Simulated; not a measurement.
in.yaml

```yaml
crystal:
  periodic: [false, false, false]
  atoms:
    - {symbol: C, position_ang: [0.000000, -0.176914, 1.804270]}
    - {symbol: Si, position_ang: [0.000000, 0.160791, 0.014299]}
    - {symbol: N, position_ang: [0.000000, -0.170706, -1.575828]}
basis:
  gaussian: {orbitals: cc-pVDZ}
magnetization: {spin_polarized: false, initial_magnetization: 1}
correlation: {active_space: {window: {electrons: 3, orbitals: 3}, states: [{multiplicity: 3, weights: [0]}]}}
```

```sh
$ dft run in.yaml --threads 1 --pin off --events-out ev --progress --plain --max-ram 2393MiB
```

(1) What does the program do with this input?

Answers

(1) Refused. The input was made wrong on purpose (impossible set of states or weights), so the run isn't a sound calculation of what was asked.
```
Error: set 0 asks for 1 states and needs as many positive weights; it has [0.0]
```

Run time: the run behind this (3 atoms in its input) lasted 0.03 s of wall time on one thread of Arm Neoverse V1. The host was shared with other jobs. The program was a development build.
